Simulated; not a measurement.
**2H WSe₂**

All values below come from rVV10 (plane waves, PAW).

Cell: relaxed at this level.

```yaml
interlayer_binding_energy: 28.7 meV/Å²
layer_repeat_distance: 6.591 Å
gap_between_the_layers: 3.197 Å
```

Spin–orbit coupling is not included.

The computed numbers hold no vibrational or temperature effects.
